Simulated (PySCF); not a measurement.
**Quadrupolar nuclei of propargylamine in NMR**

Compound: propargylamine, C₃H₅N.
Cartesian coordinates in Å at the PBE0-D3(BJ)/def2-SVP level; atoms count from 1:
```
atom  x, y, z in Å
C1     2.033   -0.238   -0.364
C2     0.876   -0.317   -0.010
C3    -0.534   -0.365    0.395
N4    -1.354    0.754   -0.031
H5     3.058   -0.170   -0.677
H6    -0.585   -0.448    1.494
H7    -0.980   -1.300    0.013
H8    -1.325    0.833   -1.046
H9    -0.959    1.622    0.326
```

Computed at PBE0/pcSseg-1 (PySCF, non-relativistic):

| atom | environment | nucleus | spin I | Q (b) | CQ = χzz (MHz) | η |
| --- | --- | --- | --- | --- | --- | --- |
| N4 | primary amine nitrogen | 14N | 1 | 0.02044 | -5.509 | 0.221 |

Problem. Recover the principal values of the field gradient from CQ = 234.96 MHz × Q × Vzz, η = (Vxx − Vyy)/Vzz and a zero trace.

Solution. The tensor is traceless, so η fixes the two smaller values:

```csv
atom,Vxx (au),Vyy (au),Vzz (au),Vzz (10²¹ V/m²)
N4,0.447,0.700,-1.147,-11.15
```

Problem. At 14.1 T, set νQ = 3|CQ|/[2I(2I − 1)] beside the Larmor frequency (|g| × 7.62259 MHz/T × B; g(14N) = 0.40376), and give PQ = |CQ|√(1 + η²/3).

Solution. 
| atom | PQ (MHz) | νQ (MHz) | ν0 (MHz) | νQ/ν0 |
| --- | --- | --- | --- | --- |
| N4 | 5.553 | 8.263 | 43.40 | 0.190 |

For N4: PQ = 5.509 × 1.0081, νQ = 5.509 × 1.5000, ν0 = 3.0777 MHz/T × 14.1 T.

The couplings are those of the rigid, isolated species; surroundings and motion change them. A larger basis could move these couplings by a tenth or more.

One conformer stands for the species.

Time and hardware: the PBE0/pcSseg-1 NMR shielding run behind this (9 atoms in its input) took 5 s of wall time on one thread (processor not recorded).
